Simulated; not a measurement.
# What each rung costs, and what it gives

The pair of N2 (SMILES N#N, atoms 1–2) and CS2 (SMILES S=C=S, atoms 3–5), both closed shells, in one local arrangement (a lower one may exist), relaxed at PBE0-D4/def2-TZVP:

| atom | x (Å) | y (Å) | z (Å) |
| --- | --- | --- | --- |
| N1 | -0.1160 | -0.5482 | -3.5542 |
| N2 | 0.0043 | 0.2801 | -2.8569 |
| S3 | 0.0910 | 0.6137 | 0.6810 |
| C4 | 0.0373 | 0.0896 | 2.1371 |
| S5 | -0.0166 | -0.4352 | 3.5930 |

Interaction energies are counterpoise-corrected; the time is that of the whole pair.

Computed with an electronic-structure code (basis: as named in each row); correlated methods freeze the cores. B3LYP uses VWN-RPA correlation. Extrapolation: Hartree–Fock as exp(−7.88 √X), correlation as X^−2.97.

Times are rough, for one single point on 4 threads of a shared host (Intel Xeon Platinum 8488C).

The estimate by CCSD(T) at an estimated basis limit (MP2 extrapolated from triple and quadruple zeta, plus CCSD(T) − MP2 in triple zeta) is -0.50 kcal/mol.

| method | basis | time (s) | interaction energy (kcal/mol) | method less estimate |
| --- | --- | --- | --- | --- |
| HF | STO-3G | under 1 | 0.16 | 0.67 |
| PBE-D4 | STO-3G | under 1 | -0.45 | 0.05 |
| SPW92 | def2-SVP | under 1 | -0.68 | -0.18 |
| PBE-D4 | def2-SVP | under 1 | -0.58 | -0.08 |
| B3LYP-D4 | 6-31G | under 1 | -0.49 | 0.01 |
| PBE0-D4 | def2-SVP | under 1 | -0.53 | -0.03 |
| CCSD(T) | def2-SVP | under 1 | -0.15 | 0.36 |
| PBE-D4 | def2-TZVPPD | under 1 | -0.65 | -0.15 |
| revPBE-D4 | def2-TZVPPD | 1 | -0.56 | -0.05 |
| BLYP-D4 | def2-TZVPPD | 1 | -0.41 | 0.09 |
| wB97M-V | def2-SVP | 1 | -0.46 | 0.05 |
| PBE0-D4 | def2-TZVPPD | 1 | -0.56 | -0.05 |
| B3LYP-D4 | def2-TZVPPD | 1 | -0.47 | 0.03 |
| HSE06-D4 | def2-TZVPPD | 1 | -0.56 | -0.06 |
| r2SCAN-D4 | def2-TZVPPD | 2 | -0.33 | 0.18 |
| B2PLYP | def2-TZVPPD | 2 | -0.17 | 0.33 |
| B97M-V | def2-TZVPPD | 3 | -0.45 | 0.05 |
| wB97X-V | def2-TZVPPD | 3 | -0.45 | 0.06 |
| wB97M-V | def2-TZVPPD | 3 | -0.41 | 0.10 |
| MP2 | def2-QZVPPD | 6 | -0.67 | -0.16 |
| CCSD(T) | def2-TZVPPD | 29 | -0.44 | 0.07 |

No T1 diagnostic of these runs exceeds 0.021.
